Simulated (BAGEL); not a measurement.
**CASPT2(6,7)/6-31G(d) (density fitting with qzvpp-jkfit, spherical functions) run of BH3 (borane)**

Aim: the vertical electron affinity of BH3 (borane) at CASPT2(6,7)/6-31G* (density fitting with qzvpp-jkfit, spherical functions), from 2 runs. 

The calculation is run with BAGEL 1.2.2.

6 further runs of the same task are left out: 6 set aside as unsound or not needed. Runs told in other sessions of the task aren't counted.

### Step 1. The structure to begin with

The species is BH3 (4 atoms), meant as a singlet with charge 0. SMILES: `B`. Geometry: relaxed at PBE0-D4/def2-TZVP.

Bond lengths: B1–H2 1.193 Å, B1–H3 1.193 Å, B1–H4 1.193 Å. Angles: H2–B1–H3 120.0°, H2–B1–H4 120.0°, H3–B1–H4 120.0°.

### Step 2. A single-point energy at CASPT2(6,7)/6-31G(d) (density fitting with qzvpp-jkfit, spherical functions)

Input file input.json:

```json
{ "bagel": [

{
  "title": "molecule",
  "basis": "6-31gs.json",
  "df_basis": "qzvpp-jkfit",
  "angstrom": true,
  "geometry": [
    { "atom": "B", "xyz": [       0.013900,      -0.015100,      -0.005100 ] },
    { "atom": "H", "xyz": [       0.982200,       0.381700,       0.568800 ] },
    { "atom": "H", "xyz": [      -0.276200,      -1.171800,       0.043000 ] },
    { "atom": "H", "xyz": [      -0.664400,       0.744900,      -0.626900 ] }
  ]
},

{
  "title": "hf"
},

{
  "title": "casscf",
  "nstate": 1,
  "nact": 7,
  "nclosed": 1,
  "maxiter": 200,
  "natocc": true
},

{
  "title": "print",
  "file": "orbitals.molden",
  "orbitals": true
},

{
  "title": "smith",
  "method": "caspt2",
  "ms": true,
  "xms": true,
  "sssr": true,
  "shift": 0.0,
  "ncore": 1
}

]}
```

The basis set 6-31G* is read from a file made from the Basis Set Exchange's data (not shown).

Started as:

```
$ BAGEL_NUM_THREADS=1 BAGEL input.json > input.out
```

Standard output:

```text
* using 1 threads per process

  ===============================================================
  ===============================================================

  *** Geometry ***

  { "atom" : "B", "xyz" : [      0.026267,     -0.028535,     -0.009638 ] },
  { "atom" : "H", "xyz" : [      1.856089,      0.721308,      1.074876 ] },
  { "atom" : "H", "xyz" : [     -0.521942,     -2.214381,      0.081258 ] },
  { "atom" : "H", "xyz" : [     -1.255534,      1.407657,     -1.184669 ] },

  Number of auxiliary basis functions:      129

  Since a DF basis is specified, we compute 2- and 3-index integrals:
    o Being stored without compression. Storage requirement is 0.000 GB

  Number of basis functions:       20
  Number of electrons      :        8

    * METHOD: MOLECULE                             0.04

  *** RHF ***

  === Nuclear Repulsion ===
     7.4188382348

      * DIIS with orbital gradients will be used.

  === RHF iteration (6-31gs.json) ===
      0        -26.37326870          0.01943365           0.00
      1        -26.38822751          0.00460979           0.00
      2        -26.38929472          0.00025831           0.00
      3        -26.38930118          0.00004554           0.00
      4        -26.38930136          0.00000526           0.00
      5        -26.38930136          0.00000040           0.00
      6        -26.38930136          0.00000006           0.00
      7        -26.38930136          0.00000001           0.00
    * SCF iteration converged.

    * Permanent dipole moment:
           (   -0.000033,     0.000020,     0.000079) a.u.

    * METHOD: HF                                   0.06

  ---------------------------
      CASSCF calculation
  ---------------------------

    * nstate   :      1
    * nclosed  :      1
    * nact     :      7
    * nvirt    :     12
  === CASSCF iteration (6-31gs.json) ===

    * Using the second-order algorithm

      0  0       -26.40381458     3.49e-03      0.01

      1  0       -26.43111204     4.14e-03      0.02

      2  0       -26.43599468     1.26e-03      0.02

      3  0       -26.43733909     9.16e-04      0.02

      4  0       -26.43771836     4.38e-04      0.02

[... 157 lines of this table left out ...]

     84  0       -26.44143037     1.05e-08      0.02

     85  0       -26.44143037     5.41e-09      0.02

    * Second-order optimization converged. *

     guess   0:   closed 111....              open .......

  === FCI iteration ===

      0  0       -26.38903209     8.77e-03      0.00
      1  0       -26.43934579     2.11e-03      0.00
      2  0       -26.44136417     4.06e-04      0.00
      3  0       -26.44142837     6.77e-05      0.00
      4  0       -26.44143031     1.15e-05      0.00
      5  0       -26.44143037     2.47e-06      0.00
      6  0       -26.44143037     5.42e-07      0.00
      7  0       -26.44143037     9.10e-08      0.00
      8  0       -26.44143037     1.66e-08      0.00
      9  0       -26.44143037     2.85e-09      0.00
     10  0       -26.44143037     5.11e-10      0.00
     11  0       -26.44143037     1.04e-10      0.00
     12  0 *     -26.44143037     1.90e-11      0.00

     * ci vector, state   0, <S^2> = 0.0000
       222....     0.9852702700
       22...2.    -0.0609527534
       2.2.2..    -0.0568710170

    * METHOD: CASSCF                               1.91

    * METHOD: PRINT                                0.00

  === SMITH program ===

    * freezing 1 orbital

    * Approximate memory requirement for SMITH calulation per MPI process:
      o Storage requirement for T-amplitude, lambda, and residual is 0.00 GB
      o Storage requirement for MO integrals is 0.00 GB
    * Calculating and saving rdm4f

    * Zeroth order energy : state  0       -3.2672745095

    * CASPT2 iteration is performed using redundant basis

      ---- iteration ----

        0    -0.03290065     0.00885000      0.04
        1    -0.03336102     0.00120073      0.04
        2    -0.03337488     0.00015035      0.04
        3    -0.03337503     0.00002218      0.04
        4    -0.03337503     0.00000283      0.04
        5    -0.03337503     0.00000038      0.04

      -------------------

    * CASPT2 energy : state  0      -26.4748054047
        reference weight              0.9875870115

    * METHOD: SMITH                                0.61

  ===============================================================
```

Wall time 2.9 s (1 thread of Intel Xeon Platinum 8259CL at 2.50GHz (Skylake/Cascade Lake), shared host); peak memory 0.14 GiB.

### Step 3. The doublet anion

Input file input.json:

```json
{ "bagel" : [

{
  "title" : "molecule",
  "basis" : "6-31gs.json",
  "df_basis" : "qzvpp-jkfit",
  "angstrom" : true,
  "geometry" : [
    { "atom" : "B", "xyz" : [    0.013900,   -0.015100,   -0.005100 ] },
    { "atom" : "H", "xyz" : [    0.982200,    0.381700,    0.568800 ] },
    { "atom" : "H", "xyz" : [   -0.276200,   -1.171800,    0.043000 ] },
    { "atom" : "H", "xyz" : [   -0.664400,    0.744900,   -0.626900 ] }
  ]
},
{ "title" : "hf" },
{ "title" : "casscf", "nstate" : 1, "nact" : 7, "nclosed" : 1, "charge" : -1, "nspin" : 1, "maxiter" : 200, "natocc" : true },
{ "title" : "print", "file" : "orbitals.molden", "orbitals" : true },
{ "title" : "smith", "method" : "caspt2", "ms" : true, "xms" : true, "sssr" : true, "shift" : 0.0, "ncore" : 1 }

]}
```

The basis set 6-31G* is read from a file made from the Basis Set Exchange's data (not shown).

Started as:

```
$ BAGEL_NUM_THREADS=1 BAGEL input.json > input.out
```

Standard output:

```text
* using 1 threads per process

  ===============================================================
  ===============================================================

  *** Geometry ***

  { "atom" : "B", "xyz" : [      0.026267,     -0.028535,     -0.009638 ] },
  { "atom" : "H", "xyz" : [      1.856089,      0.721308,      1.074876 ] },
  { "atom" : "H", "xyz" : [     -0.521942,     -2.214381,      0.081258 ] },
  { "atom" : "H", "xyz" : [     -1.255534,      1.407657,     -1.184669 ] },

  Number of auxiliary basis functions:      129

  Since a DF basis is specified, we compute 2- and 3-index integrals:
    o Being stored without compression. Storage requirement is 0.000 GB

  Number of basis functions:       20
  Number of electrons      :        8

    * METHOD: MOLECULE                             0.03

  *** RHF ***

  === Nuclear Repulsion ===
     7.4188382348

      * DIIS with orbital gradients will be used.

  === RHF iteration (6-31gs.json) ===
      0        -26.37326870          0.01943365           0.00
      1        -26.38822751          0.00460979           0.00
      2        -26.38929472          0.00025831           0.00
      3        -26.38930118          0.00004554           0.00
      4        -26.38930136          0.00000526           0.00
      5        -26.38930136          0.00000040           0.00
      6        -26.38930136          0.00000006           0.00
      7        -26.38930136          0.00000001           0.00
    * SCF iteration converged.

    * Permanent dipole moment:
           (   -0.000033,     0.000020,     0.000079) a.u.

    * METHOD: HF                                   0.05

  ---------------------------
      CASSCF calculation
  ---------------------------

    * nstate   :      1
    * nclosed  :      1
    * nact     :      7
    * nvirt    :     12
  === CASSCF iteration (6-31gs.json) ===

    * Using the second-order algorithm

      0  0       -26.32597258     3.48e-02      0.01

      1  0       -26.35752051     4.98e-03      0.03

      2  0       -26.36659307     1.32e-03      0.03

      3  0       -26.36783298     6.65e-04      0.03

      4  0       -26.36815460     4.70e-04      0.03

      5  0       -26.36825161     2.66e-04      0.03

      6  0       -26.36827972     1.38e-04      0.03

      7  0       -26.36828753     6.98e-05      0.03

      8  0       -26.36828965     3.51e-05      0.03

      9  0       -26.36829021     1.77e-05      0.03

     10  0       -26.36829036     8.97e-06      0.03

     11  0       -26.36829040     4.57e-06      0.03

     12  0       -26.36829041     2.33e-06      0.03

     13  0       -26.36829042     1.19e-06      0.03

     14  0       -26.36829042     6.11e-07      0.03

     15  0       -26.36829042     3.14e-07      0.03

     16  0       -26.36829042     1.61e-07      0.03

     17  0       -26.36829042     8.26e-08      0.03

     18  0       -26.36829042     4.24e-08      0.03

     19  0       -26.36829042     2.18e-08      0.03

     20  0       -26.36829042     1.11e-08      0.02

     21  0       -26.36829042     5.69e-09      0.02

    * Second-order optimization converged. *

     guess   0:   closed 111....              open ...1...

  === FCI iteration ===

      0  0       -26.32422186     7.45e-03      0.00
      1  0       -26.36667937     1.72e-03      0.00
      2  0       -26.36822449     3.51e-04      0.00
      3  0       -26.36828762     6.74e-05      0.00
      4  0       -26.36829033     1.29e-05      0.00
      5  0       -26.36829042     1.93e-06      0.00
      6  0       -26.36829042     3.55e-07      0.00
      7  0       -26.36829042     6.71e-08      0.00
      8  0       -26.36829042     1.19e-08      0.00
      9  0       -26.36829042     1.91e-09      0.00
     10  0       -26.36829042     2.90e-10      0.00
     11  0 *     -26.36829042     5.21e-11      0.00

     * ci vector, state   0, <S^2> = 0.7500
       222a...    -0.9846661229
       a22ba..     0.0560089489

    * METHOD: CASSCF                               0.58

    * METHOD: PRINT                                0.00

  === SMITH program ===

    * freezing 1 orbital

    * Approximate memory requirement for SMITH calulation per MPI process:
      o Storage requirement for T-amplitude, lambda, and residual is 0.00 GB
      o Storage requirement for MO integrals is 0.00 GB
    * Calculating and saving rdm4f

    * Zeroth order energy : state  0       -1.1640592860

    * CASPT2 iteration is performed using redundant basis

      ---- iteration ----

        0    -0.05404227     0.01234507      0.04
        1    -0.05511375     0.00175885      0.04
        2    -0.05515042     0.00024844      0.04
        3    -0.05515088     0.00003635      0.04
        4    -0.05515090     0.00000550      0.04
        5    -0.05515090     0.00000068      0.04

      -------------------

    * CASPT2 energy : state  0      -26.4234413163
        reference weight              0.9777158730

    * METHOD: SMITH                                0.68

  ===============================================================
```

It took 1.7 s on 1 thread of Intel Xeon Platinum 8259CL at 2.50GHz (Skylake/Cascade Lake), shared host; peak memory 0.14 GiB.

### Step 4. Results


```
                                         quantity         value
                        singlet BH3: total energy  -26.47481 Eh
                      doublet anion: total energy  -26.42344 Eh
vertical electron affinity (to the doublet anion)     -1.398 eV
```

What this shows: The anion lies 1.40 eV (32 kcal/mol) above the neutral: the electron isn't bound at this level, and such a value depends on the basis. Without diffuse functions anions come out too high.
